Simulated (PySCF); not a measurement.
# CN···CN: magnetic exchange

What do calculations give for the magnetic exchange of CN···CN?

Computed with PySCF 2.14.0 and routines of our own; the level stands in each step. Atoms count from 0.

### 1 The system as given

4 atoms, charge 0, high-spin multiplicity 3; geometry from: GFN2-xTB fragments, placed rigidly.

The system (radical pair): CN···CN. The radical centres are 2.89 Å apart, edge to face; the spin sites are atoms 0, 1 (1 unpaired) and atoms 2, 3 (1 unpaired).

### 2 Magnetic exchange: CASSCF and SC-NEVPT2/def2-TZVP (2,2)

The job: settings as JSON, then the geometry in Å.

```
{"job": {"kind": "cas", "basis": "def2-TZVP", "active": "magnetic", "zfs": true}, "charge": 0, "high_spin_multiplicity": 3, "spin_sites": [[[0, 1], 1], [[2, 3], 1]]}
C      0.283900     0.000000    -1.727900
N     -0.851800     0.000000    -1.727900
C      0.283900     0.000000     1.160100
N      0.283900    -0.000000     2.295800
```

Level: CASSCF and SC-NEVPT2/def2-TZVP spin states, gas phase.

Launch:

```console
$ OMP_NUM_THREADS=1 python exch_run.py task.json out
```

The driver reads the jobs from task.json and runs them one after another.

Standard output:

```text
start orbitals: natural orbitals of the high-spin HF determinant (converged)
active space: 2 electrons in 2 orbitals, 12 closed; orbitals optimised for multiplicities 3 1
macro   0  E = -184.4438158860  dE =  0.000e+00  |g| = 1.333e-01
macro   1  E = -184.4471169740  dE = -3.301e-03  |g| = 4.998e-02
macro   2  E = -184.4478608068  dE = -7.438e-04  |g| = 2.669e-02
macro   3  E = -184.4479841526  dE = -1.233e-04  |g| = 1.994e-02
macro   4  E = -184.4480505609  dE = -6.641e-05  |g| = 6.647e-03
macro   5  E = -184.4480633618  dE = -1.280e-05  |g| = 3.374e-03
macro   6  E = -184.4480688505  dE = -5.489e-06  |g| = 2.573e-03
macro   7  E = -184.4480738452  dE = -4.995e-06  |g| = 2.774e-03
macro   8  E = -184.4480772283  dE = -3.383e-06  |g| = 2.579e-03
macro   9  E = -184.4480785495  dE = -1.321e-06  |g| = 1.546e-03
macro  10  E = -184.4480788383  dE = -2.887e-07  |g| = 4.375e-04
macro  11  E = -184.4480788684  dE = -3.008e-08  |g| = 1.160e-04
CASSCF converged, mean energy = -184.4480788684
2S+1 = 3  root 0  E(CAS) = -184.44633999  E(NEVPT2) = -185.07667493  occupations 1.000 1.000
2S+1 = 1  root 0  E(CAS) = -184.44981774  E(NEVPT2) = -185.08120136  occupations 1.200 0.800
2S+1 = 1  root 1  E(CAS) = -184.02288581  E(NEVPT2) = -184.79790942  occupations 1.993 0.007
2S+1 = 1  root 2  E(CAS) = -183.96821664  E(NEVPT2) = -184.84806477  occupations 1.996 0.004
D(spin-spin) = -0.1458 cm-1, E/D = 0.057
D(spin-orbit) = 0.0000 cm-1, D(total) = -0.1458 cm-1, E/D = 0.057
```

Wall time 6 s (1 thread of Arm Neoverse N1, shared host); peak memory 0.29 GiB.

In short:

```
                   quantity          value
                 J (CASSCF)      -382 cm⁻¹
                 J (NEVPT2)      -497 cm⁻¹
low less high spin (NEVPT2)  -2.8 kcal/mol
         diradical index y0           0.80
               zero-field D    -0.146 cm⁻¹
```

Mulliken spin populations of the high-spin state:

```
atom  value (e)
  C0       0.94
  N1       0.07
  C2       0.94
  N3       0.05
```

Orbitals, density, ELF and potential are computed afterwards from the orbital file.

The spin density lies nearest to C0, C2 about 45 % each.

### 3 Magnetic exchange: HF/def2-TZVP

The job: settings as JSON, then the geometry in Å.

```
{"job": {"kind": "bs", "xc": "HF", "basis": "def2-TZVP", "rks": true}, "charge": 0, "high_spin_multiplicity": 3, "spin_sites": [[[0, 1], 1], [[2, 3], 1]]}
C      0.283900     0.000000    -1.727900
N     -0.851800     0.000000    -1.727900
C      0.283900     0.000000     1.160100
N      0.283900    -0.000000     2.295800
```

With the program's defaults for keys left out, this is: HF/def2-TZVP high-spin, broken-symmetry and restricted single points, gas phase.

Standard output:

```text
high-spin state, multiplicity 3
final grid: 44400 points
cycle   1  E = -184.3269149635  dE =  3.238e-01  |g| = 3.763e-01  |ddm| = 1.306e+00
cycle   2  E = -184.3802245825  dE = -5.331e-02  |g| = 3.131e-01  |ddm| = 4.912e-01
cycle   3  E = -184.4260624517  dE = -4.584e-02  |g| = 9.661e-02  |ddm| = 1.832e-01
cycle   4  E = -184.4360258944  dE = -9.963e-03  |g| = 4.808e-02  |ddm| = 9.402e-02
cycle   5  E = -184.4436152082  dE = -7.589e-03  |g| = 4.233e-02  |ddm| = 8.678e-02
cycle   6  E = -184.4512686858  dE = -7.653e-03  |g| = 3.672e-02  |ddm| = 9.291e-02
cycle   7  E = -184.4603441843  dE = -9.075e-03  |g| = 2.900e-02  |ddm| = 1.383e-01
cycle   8  E = -184.4628323156  dE = -2.488e-03  |g| = 2.505e-02  |ddm| = 4.358e-02
cycle   9  E = -184.4661625443  dE = -3.330e-03  |g| = 2.449e-02  |ddm| = 6.791e-02
cycle  10  E = -184.4700555149  dE = -3.893e-03  |g| = 1.697e-02  |ddm| = 1.082e-01
cycle  11  E = -184.4714765756  dE = -1.421e-03  |g| = 1.326e-02  |ddm| = 7.106e-02
cycle  12  E = -184.4721916496  dE = -7.151e-04  |g| = 4.083e-03  |ddm| = 6.696e-02
cycle  13  E = -184.4721680675  dE =  2.358e-05  |g| = 3.967e-03  |ddm| = 2.399e-02
cycle  14  E = -184.4722544200  dE = -8.635e-05  |g| = 2.127e-03  |ddm| = 1.758e-02
cycle  15  E = -184.4722745210  dE = -2.010e-05  |g| = 1.105e-03  |ddm| = 7.542e-03
cycle  16  E = -184.4722810131  dE = -6.492e-06  |g| = 6.544e-04  |ddm| = 3.769e-03
cycle  17  E = -184.4722831911  dE = -2.178e-06  |g| = 3.747e-04  |ddm| = 2.372e-03
cycle  18  E = -184.4722838602  dE = -6.692e-07  |g| = 2.415e-04  |ddm| = 1.465e-03
cycle  19  E = -184.4722840525  dE = -1.923e-07  |g| = 1.539e-04  |ddm| = 5.284e-04
cycle  20  E = -184.4722841689  dE = -1.164e-07  |g| = 7.894e-05  |ddm| = 4.968e-04
cycle  21  E = -184.4722841979  dE = -2.894e-08  |g| = 3.781e-05  |ddm| = 3.010e-04
cycle  22  E = -184.4722842028  dE = -4.893e-09  |g| = 1.891e-05  |ddm| = 1.492e-04
converged SCF energy = -184.4722842028

broken-symmetry state, M_S = 0, start: spins of the second site flipped
final grid: 44400 points
cycle   1  E = -184.4552923135  dE = -1.323e-02  |g| = 4.963e-02  |ddm| = 9.289e-02
cycle   2  E = -184.4597599706  dE = -4.468e-03  |g| = 3.670e-02  |ddm| = 5.126e-02
cycle   3  E = -184.4636732991  dE = -3.913e-03  |g| = 3.189e-02  |ddm| = 5.450e-02
cycle   4  E = -184.4660142314  dE = -2.341e-03  |g| = 2.826e-02  |ddm| = 3.561e-02
cycle   5  E = -184.4716675716  dE = -5.653e-03  |g| = 2.010e-02  |ddm| = 1.060e-01
cycle   6  E = -184.4749011290  dE = -3.234e-03  |g| = 1.167e-02  |ddm| = 9.346e-02
cycle   7  E = -184.4760348768  dE = -1.134e-03  |g| = 3.547e-03  |ddm| = 6.876e-02
cycle   8  E = -184.4761080577  dE = -7.318e-05  |g| = 1.420e-03  |ddm| = 1.918e-02
cycle   9  E = -184.4761126386  dE = -4.581e-06  |g| = 9.909e-04  |ddm| = 2.899e-03
cycle  10  E = -184.4761164014  dE = -3.763e-06  |g| = 6.601e-04  |ddm| = 3.804e-03
cycle  11  E = -184.4761183833  dE = -1.982e-06  |g| = 2.896e-04  |ddm| = 2.191e-03
cycle  12  E = -184.4761186332  dE = -2.499e-07  |g| = 1.870e-04  |ddm| = 9.251e-04
cycle  13  E = -184.4761187589  dE = -1.257e-07  |g| = 1.239e-04  |ddm| = 4.616e-04
cycle  14  E = -184.4761188184  dE = -5.958e-08  |g| = 8.764e-05  |ddm| = 2.770e-04
cycle  15  E = -184.4761188608  dE = -4.237e-08  |g| = 4.551e-05  |ddm| = 3.183e-04
cycle  16  E = -184.4761188709  dE = -1.013e-08  |g| = 2.096e-05  |ddm| = 1.820e-04
cycle  17  E = -184.4761188726  dE = -1.637e-09  |g| = 9.629e-06  |ddm| = 6.732e-05
converged SCF energy = -184.4761188726

<S^2> high spin = 2.5373, broken symmetry = 1.5594
E(HS) - E(BS) = 841.61 cm-1
J_noodleman = -841.61 cm-1
J_unprojected = -420.81 cm-1
J_yamaguchi = -860.70 cm-1

restricted closed-shell singlet
final grid: 44400 points
cycle   1  E = -184.0559640922  dE =  1.063e-01  |g| = 9.195e-01  |ddm| = 1.107e+00
cycle   2  E = -183.9056788752  dE =  1.503e-01  |g| = 1.207e+00  |ddm| = 1.326e+00
cycle   3  E = -184.3060082662  dE = -4.003e-01  |g| = 1.044e-01  |ddm| = 7.340e-01
cycle   4  E = -184.3143166436  dE = -8.308e-03  |g| = 8.094e-02  |ddm| = 1.360e-01
cycle   5  E = -184.3188344235  dE = -4.518e-03  |g| = 4.420e-02  |ddm| = 7.630e-02
cycle   6  E = -184.3237499790  dE = -4.916e-03  |g| = 3.912e-02  |ddm| = 1.153e-01
cycle   7  E = -184.3268061353  dE = -3.056e-03  |g| = 2.788e-02  |ddm| = 9.562e-02
cycle   8  E = -184.3293287376  dE = -2.523e-03  |g| = 1.413e-02  |ddm| = 1.295e-01
cycle   9  E = -184.3299509964  dE = -6.223e-04  |g| = 8.074e-03  |ddm| = 6.057e-02
cycle  10  E = -184.3301731275  dE = -2.221e-04  |g| = 4.122e-03  |ddm| = 5.121e-02
cycle  11  E = -184.3301928221  dE = -1.969e-05  |g| = 3.063e-03  |ddm| = 1.014e-02
cycle  12  E = -184.3302056919  dE = -1.287e-05  |g| = 9.134e-04  |ddm| = 1.059e-02
cycle  13  E = -184.3302079450  dE = -2.253e-06  |g| = 5.799e-04  |ddm| = 2.882e-03
cycle  14  E = -184.3302089631  dE = -1.018e-06  |g| = 3.581e-04  |ddm| = 3.058e-03
cycle  15  E = -184.3302091849  dE = -2.217e-07  |g| = 1.980e-04  |ddm| = 1.026e-03
cycle  16  E = -184.3302093125  dE = -1.276e-07  |g| = 1.247e-04  |ddm| = 8.155e-04
cycle  17  E = -184.3302093687  dE = -5.619e-08  |g| = 5.513e-05  |ddm| = 5.850e-04
cycle  18  E = -184.3302093770  dE = -8.325e-09  |g| = 1.886e-05  |ddm| = 2.879e-04
converged SCF energy = -184.3302093770
```

Run time: 3.8 s. Hardware: 1 thread of Arm Neoverse N1, shared host; peak memory 0.29 GiB.

The high-spin determinant is itself spin-contaminated (⟨S²⟩ 2.54 against 2.00), which the projection doesn't allow for.

In short:

```
                                                                           quantity          value
                                                                      J (Yamaguchi)      -861 cm⁻¹
                                                      low less high spin, projected  -6.2 kcal/mol
closed shell less high spin (no spin gap: the broken-symmetry state lies far lower)  89.2 kcal/mol
```

### 4 Magnetic exchange: wB97X/def2-TZVP

The job: settings as JSON, then the geometry in Å.

```
{"job": {"kind": "bs", "xc": "wB97X", "grid": 1, "basis": "def2-TZVP", "rks": true}, "charge": 0, "high_spin_multiplicity": 3, "spin_sites": [[[0, 1], 1], [[2, 3], 1]]}
C      0.283900     0.000000    -1.727900
N     -0.851800     0.000000    -1.727900
C      0.283900     0.000000     1.160100
N      0.283900    -0.000000     2.295800
```

With the program's defaults for keys left out, this is: wB97X/def2-TZVP high-spin, broken-symmetry and restricted single points, gas phase.

Standard output:

```text
high-spin state, multiplicity 3
final grid: 20600 points
cycle   1  E = -185.4080794641  dE = -3.508e-02  |g| = 7.270e-02  |ddm| = 2.463e-01
cycle   2  E = -185.4176553704  dE = -9.576e-03  |g| = 4.918e-02  |ddm| = 9.251e-02
cycle   3  E = -185.4223435829  dE = -4.688e-03  |g| = 4.868e-02  |ddm| = 6.286e-02
cycle   4  E = -185.4265927654  dE = -4.249e-03  |g| = 2.372e-02  |ddm| = 6.195e-02
cycle   5  E = -185.4296012362  dE = -3.008e-03  |g| = 7.729e-03  |ddm| = 9.272e-02
cycle   6  E = -185.4298585663  dE = -2.573e-04  |g| = 2.750e-03  |ddm| = 2.985e-02
cycle   7  E = -185.4298805948  dE = -2.203e-05  |g| = 2.623e-03  |ddm| = 8.285e-03
cycle   8  E = -185.4298874398  dE = -6.845e-06  |g| = 1.177e-03  |ddm| = 2.496e-03
cycle   9  E = -185.4298944456  dE = -7.006e-06  |g| = 6.861e-04  |ddm| = 3.724e-03
cycle  10  E = -185.4298981529  dE = -3.707e-06  |g| = 4.130e-04  |ddm| = 3.092e-03
cycle  11  E = -185.4298997610  dE = -1.608e-06  |g| = 2.868e-04  |ddm| = 1.925e-03
cycle  12  E = -185.4299008205  dE = -1.060e-06  |g| = 1.481e-04  |ddm| = 2.021e-03
cycle  13  E = -185.4299011052  dE = -2.847e-07  |g| = 6.822e-05  |ddm| = 1.429e-03
cycle  14  E = -185.4299011139  dE = -8.670e-09  |g| = 5.844e-05  |ddm| = 1.940e-04
converged SCF energy = -185.4299011139

broken-symmetry state, M_S = 0, start: spins of the second site flipped
final grid: 20600 points
cycle   1  E = -185.4301364406  dE = -6.147e-03  |g| = 2.429e-02  |ddm| = 9.089e-02
cycle   2  E = -185.4314033699  dE = -1.267e-03  |g| = 1.391e-02  |ddm| = 3.631e-02
cycle   3  E = -185.4319467941  dE = -5.434e-04  |g| = 1.437e-02  |ddm| = 2.673e-02
cycle   4  E = -185.4321965382  dE = -2.497e-04  |g| = 6.865e-03  |ddm| = 1.315e-02
cycle   5  E = -185.4325052272  dE = -3.087e-04  |g| = 3.582e-03  |ddm| = 2.740e-02
cycle   6  E = -185.4325769598  dE = -7.173e-05  |g| = 3.128e-03  |ddm| = 1.072e-02
cycle   7  E = -185.4326201522  dE = -4.319e-05  |g| = 2.082e-03  |ddm| = 8.535e-03
cycle   8  E = -185.4326504053  dE = -3.025e-05  |g| = 1.135e-03  |ddm| = 9.030e-03
cycle   9  E = -185.4326653887  dE = -1.498e-05  |g| = 6.698e-04  |ddm| = 7.452e-03
cycle  10  E = -185.4326708801  dE = -5.491e-06  |g| = 3.898e-04  |ddm| = 4.784e-03
cycle  11  E = -185.4326726231  dE = -1.743e-06  |g| = 1.968e-04  |ddm| = 3.094e-03
cycle  12  E = -185.4326729246  dE = -3.016e-07  |g| = 8.490e-05  |ddm| = 1.263e-03
cycle  13  E = -185.4326729659  dE = -4.126e-08  |g| = 5.768e-05  |ddm| = 4.532e-04
cycle  14  E = -185.4326729710  dE = -5.086e-09  |g| = 2.687e-05  |ddm| = 1.276e-04
converged SCF energy = -185.4326729710

<S^2> high spin = 2.0256, broken symmetry = 0.9952
E(HS) - E(BS) = 608.35 cm-1
J_noodleman = -608.35 cm-1
J_unprojected = -304.18 cm-1
J_yamaguchi = -590.39 cm-1

restricted closed-shell singlet
final grid: 20600 points
cycle   1  E = -184.8067569109  dE =  3.797e-01  |g| = 1.256e+00  |ddm| = 1.446e+00
cycle   2  E = -184.2543259258  dE =  5.524e-01  |g| = 1.918e+00  |ddm| = 1.954e+00
cycle   3  E = -185.2895354692  dE = -1.035e+00  |g| = 4.583e-01  |ddm| = 1.083e+00
cycle   4  E = -185.3567336530  dE = -6.720e-02  |g| = 2.468e-01  |ddm| = 4.771e-01
cycle   5  E = -185.3716314394  dE = -1.490e-02  |g| = 3.767e-02  |ddm| = 1.473e-01
cycle   6  E = -185.3735925242  dE = -1.961e-03  |g| = 2.649e-02  |ddm| = 6.824e-02
cycle   7  E = -185.3745434128  dE = -9.509e-04  |g| = 2.003e-02  |ddm| = 4.491e-02
cycle   8  E = -185.3752199294  dE = -6.765e-04  |g| = 1.342e-02  |ddm| = 4.471e-02
cycle   9  E = -185.3757437485  dE = -5.238e-04  |g| = 6.049e-03  |ddm| = 5.968e-02
cycle  10  E = -185.3758386678  dE = -9.492e-05  |g| = 2.453e-03  |ddm| = 2.854e-02
cycle  11  E = -185.3758511197  dE = -1.245e-05  |g| = 6.471e-04  |ddm| = 1.135e-02
cycle  12  E = -185.3758520139  dE = -8.943e-07  |g| = 2.644e-04  |ddm| = 2.199e-03
cycle  13  E = -185.3758521966  dE = -1.826e-07  |g| = 1.445e-04  |ddm| = 9.360e-04
cycle  14  E = -185.3758522580  dE = -6.140e-08  |g| = 7.285e-05  |ddm| = 6.008e-04
cycle  15  E = -185.3758522751  dE = -1.710e-08  |g| = 6.633e-05  |ddm| = 2.495e-04
cycle  16  E = -185.3758522841  dE = -9.084e-09  |g| = 2.366e-05  |ddm| = 2.224e-04
converged SCF energy = -185.3758522841
```

Wall time 15 s (1 thread of Arm Neoverse N1, shared host); peak memory 0.36 GiB.

In short:

```
                                                                           quantity          value
                                                                      J (Yamaguchi)      -590 cm⁻¹
                                                      low less high spin, projected  -3.4 kcal/mol
closed shell less high spin (no spin gap: the broken-symmetry state lies far lower)  33.9 kcal/mol
```

[end of part 1 of 2]
